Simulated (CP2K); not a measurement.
# PM6 run of C2H3B (SMILES B1C=C1)

What is the vertical singlet–triplet gap of C2H3B at PM6? 

Program for the calculation: CP2K 2026.2.

2 further runs of the same task are left out: 1 that didn't finish, 1 set aside as unsound or not needed.

### 1 The structure to begin with

The species is C2H3B (6 atoms), meant as a singlet with charge 0. SMILES: `B1C=C1`. The coordinates come from a GFN2-xTB relaxation.

Bond lengths: B1–C2 1.484 Å, B1–C3 1.484 Å, C2–C3 1.353 Å, B1–H4 1.151 Å, C2–H5 1.071 Å, C3–H6 1.071 Å. Angles: B1–C2–C3 62.9°, C2–B1–C3 54.2°, B1–C3–C2 62.9°, B1–C2–H5 159.3°, C3–C2–H5 137.8°, C2–B1–H4 152.9°, C3–B1–H4 152.9°, B1–C3–H6 159.3°, C2–C3–H6 137.8°.

### 2 Energy and gradient at PM6

File molecule.xyz:

```xyz
6

B     -0.897340     0.053910    -0.232670
C      0.544820    -0.084810    -0.554930
C      0.213770     0.039360     0.751280
H     -2.010150     0.120770    -0.520510
H      1.434170    -0.200370    -1.140930
H      0.714730     0.071130     1.697750
```

File gas.inp:

```
&GLOBAL
  PROJECT_NAME gas
  RUN_TYPE ENERGY_FORCE
  PRINT_LEVEL MEDIUM
&END GLOBAL
&FORCE_EVAL
  METHOD QUICKSTEP
  &DFT
    CHARGE 0
    MULTIPLICITY 1
    &QS
      METHOD PM6
      EPS_DEFAULT 1.0E-10
      &SE
        &COULOMB
          CUTOFF [angstrom] 50
          RC_RANGE [angstrom] 0
        &END COULOMB
        &EXCHANGE
          CUTOFF [angstrom] 50
          RC_RANGE [angstrom] 0
        &END EXCHANGE
      &END SE
    &END QS
    &POISSON
      PERIODIC NONE
      POISSON_SOLVER ANALYTIC
    &END POISSON
    &SCF
      SCF_GUESS ATOMIC
      EPS_SCF 1.0E-06
      MAX_SCF 80
      ADDED_MOS 8
      &DIAGONALIZATION
        ALGORITHM STANDARD
      &END DIAGONALIZATION
      &MIXING
        METHOD DIRECT_P_MIXING
        ALPHA 0.4
      &END MIXING
    &END SCF
    &PRINT
      &MOMENTS
        PERIODIC F
        REFERENCE COM
        MAX_MOMENT 1
      &END MOMENTS
      &MO ON
        ENERGIES T
        OCCUPATION_NUMBERS T
        NDIGITS 6
        &EACH
          QS_SCF 0
        &END EACH
        ADD_LAST NUMERIC
      &END MO
      &HIRSHFELD OFF
      &END HIRSHFELD
    &END PRINT
  &END DFT
  &SUBSYS
    &CELL
      ABC [angstrom] 13.4 10.3 12.8
      PERIODIC NONE
    &END CELL
    &TOPOLOGY
      COORD_FILE_NAME molecule.xyz
      COORD_FILE_FORMAT XYZ
      &CENTER_COORDINATES
      &END CENTER_COORDINATES
    &END TOPOLOGY
  &END SUBSYS
  &PRINT
    &FORCES ON
    &END FORCES
  &END PRINT
&END FORCE_EVAL
```

Started as:

```console
$ OMP_NUM_THREADS=1 cp2k.psmp -i gas.inp > gas.out 2>&1
```

The log of the run, shortened:

```text
CP2K| version string:                                       CP2K version 2026.2
[...]
 GLOBAL| Method name                                                        CP2K
[...]
 GLOBAL| Run type                                                   ENERGY_FORCE
[...]
                             - Atoms:                                          6
[...]
                             - Spherical basis functions:                     15
[...]
 Number of electrons:                                                         14
[...]
     1 P_Mix/Diag. 0.40E+00    0.0     0.87294139        -8.3593977431 -8.36E+00
[...]
    15 DIIS/Diag.  0.83E-07    0.0     0.00000030       -12.4327719868 -8.50E-12
  *** SCF run converged in    15 steps ***
  Core-core repulsion energy [eV]:                            563.87181093470338
  Core Hamiltonian energy [eV]:                              -528.05855259634245
  Two-electron integral energy [eV]:                         -748.25237854582576
  Electronic energy [eV]:                                    -902.18474186925528
  Total energy [eV]:                                         -338.31293093455196
  Atomic reference energy [eV]:                               341.16427799195105
  Heat of formation [kcal/mol]:                                65.75363041214383
[...]
 SE_DIPOLE| Moment [Debye]         -0.58764877       0.03560321      -0.15242479
 SE_DIPOLE| Derivative [a.u.]       0.00000000       0.00000000       0.00000000
 ENERGY| Total FORCE_EVAL ( QS ) energy [hartree]            -12.432771986825692
 FORCES| Atomic forces [hartree/bohr]
 FORCES|   Atom     x               y               z               |f|
 FORCES|      1 -1.58452141E-02  9.60902638E-04 -4.09178257E-03   1.63931946E-02
 FORCES|      2  2.36156383E-02 -3.09275909E-03 -1.47871007E-02   2.80342982E-02
 FORCES|      3  1.36916369E-02  8.28856997E-04  2.44843719E-02   2.80647892E-02
 FORCES|      4 -8.10700777E-03  4.85248074E-04 -2.11663292E-03   8.39280499E-03
 FORCES|      5 -7.41855375E-03  7.33866199E-04  1.19881272E-03   7.55053980E-03
 FORCES|      6 -5.93649958E-03  8.38851801E-05 -4.68766842E-03   7.56460834E-03
 FORCES| Sum     1.11022302E-16 -3.12250226E-17  2.91433544E-16
 FORCES| Total atomic force                                       3.13423777E-16
[...]
```

It took 1 s on 1 thread of Intel Xeon Platinum 8259CL at 2.50GHz (Skylake/Cascade Lake), shared host; peak memory 0.19 GiB.

### 3 The triplet, same level

molecule.xyz is that of step 2.

File job.inp:

```
&GLOBAL
 PROJECT_NAME job
 RUN_TYPE ENERGY_FORCE
 PRINT_LEVEL MEDIUM
&END GLOBAL
&FORCE_EVAL
 METHOD QUICKSTEP
 &DFT
  MULTIPLICITY 3
  LSD T
  &QS
   METHOD PM6
   EPS_DEFAULT 1.0E-10
   &SE
    &COULOMB
     CUTOFF [angstrom] 50
     RC_RANGE [angstrom] 0
    &END COULOMB
    &EXCHANGE
     CUTOFF [angstrom] 50
     RC_RANGE [angstrom] 0
    &END EXCHANGE
   &END SE
  &END QS
  &POISSON
   PERIODIC NONE
   POISSON_SOLVER ANALYTIC
  &END POISSON
  ! self-consistent field
  &SCF
   SCF_GUESS ATOMIC
   EPS_SCF 1.0E-06
   MAX_SCF 40
   &OT
    MINIMIZER DIIS
    PRECONDITIONER FULL_ALL
   &END OT
   &OUTER_SCF
    EPS_SCF 1.0E-06
    MAX_SCF 10
   &END OUTER_SCF
  &END SCF
  &PRINT
   &MOMENTS
    PERIODIC F
    REFERENCE COM
    MAX_MOMENT 1
   &END MOMENTS
   &MO_CUBES
    NLUMO 1
    NHOMO -1
    WRITE_CUBE F
   &END MO_CUBES
   &HIRSHFELD OFF
   &END HIRSHFELD
  &END PRINT
 &END DFT
 &SUBSYS
  &CELL
   ABC 13.4 10.3 12.8
   PERIODIC NONE
  &END CELL
  &TOPOLOGY
   COORD_FILE_NAME molecule.xyz
   COORD_FILE_FORMAT XYZ
   &CENTER_COORDINATES
   &END CENTER_COORDINATES
  &END TOPOLOGY
 &END SUBSYS
 ! extra output
 &PRINT
  &FORCES ON
  &END FORCES
 &END PRINT
&END FORCE_EVAL
```

Started as:

```console
$ OMP_NUM_THREADS=1 cp2k.psmp -i job.inp > job.out 2>&1
```

The log of the run, shortened:

```text
CP2K| version string:                                       CP2K version 2026.2
[...]
 GLOBAL| Method name                                                        CP2K
[...]
 GLOBAL| Run type                                                   ENERGY_FORCE
[...]
                             - Atoms:                                          6
[...]
                             - Spherical basis functions:                     15
[...]
 Number of electrons:                                                          8
[...]
     1 OT DIIS     0.15E+00    0.0     0.20707252        -9.3271180385 -9.33E+00
[...]
    19 OT SD       0.15E+00    0.0     0.00000057       -12.3124994836 -5.14E-10
  *** SCF run converged in    19 steps ***
  Core-core repulsion energy [eV]:                            563.87181093470338
  Core Hamiltonian energy [eV]:                              -532.52925899091815
  Two-electron integral energy [eV]:                         -732.76540325234430
  Electronic energy [eV]:                                    -898.91196061709036
  Total energy [eV]:                                         -335.04014968238693
  Atomic reference energy [eV]:                               341.16427799195105
  Heat of formation [kcal/mol]:                               141.22576500068149
[...]
 SE_DIPOLE| Moment [Debye]          1.19645641      -0.07134214       0.30891331
 SE_DIPOLE| Derivative [a.u.]       0.00000000       0.00000000       0.00000000
 *** WARNING in qs_scf_post_se.F:140 :: Printing of MO cube files not ***
 *** implemented for Semi-Empirical method.                           ***
 ENERGY| Total FORCE_EVAL ( QS ) energy [hartree]            -12.312499483627940
 FORCES| Atomic forces [hartree/bohr]
 FORCES|   Atom     x               y               z               |f|
 FORCES|      1 -7.69538827E-02  4.61411307E-03 -2.00394214E-02   7.96540552E-02
 FORCES|      2  6.84602408E-02 -5.43103011E-03 -7.44261190E-03   6.90774430E-02
 FORCES|      3  5.66002335E-02 -2.08242790E-03  3.99449512E-02   6.93074459E-02
 FORCES|      4 -8.27265867E-03  4.97007029E-04 -2.13590644E-03   8.55838734E-03
 FORCES|      5 -1.92660637E-02  6.91242243E-04 -7.74782535E-03   2.07770985E-02
 FORCES|      6 -2.05678693E-02  1.71109568E-03 -2.57918609E-03   2.07994542E-02
 FORCES| Sum    -8.32667268E-17 -1.04083409E-17  1.24900090E-16
 FORCES| Total atomic force                                       1.50471638E-16
[...]
```

Wall time 2.7 s (1 thread of Intel Xeon Platinum 8259CL at 2.50GHz (Skylake/Cascade Lake), shared host); peak memory 0.19 GiB.

### 4 What came out

At PM6:

| quantity | value |
| --- | --- |
| singlet: total energy | -12.43277 Eh |
| singlet: dipole moment | 0.61 D |
| singlet: HOMO energy | -10.52 eV |
| singlet: LUMO energy | 0.67 eV |
| singlet: HOMO–LUMO gap | 11.19 eV |
| singlet: heat of formation at this unrelaxed shape | 65.8 kcal/mol |
| singlet: largest force on an atom | 1.443 eV/Å |
| triplet: total energy | -12.31250 Eh |
| triplet: dipole moment | 1.24 D |
| triplet: heat of formation at this unrelaxed shape | 141.2 kcal/mol |
| triplet: largest force on an atom | 4.096 eV/Å |
| vertical energy of the triplet above the singlet | 3.273 eV |

In words: At this shape the triplet lies 3.27 eV (316 kJ/mol) above the singlet. The largest force (singlet) is 1.44 eV/Å: the shape isn't a stationary point for this species at this level.
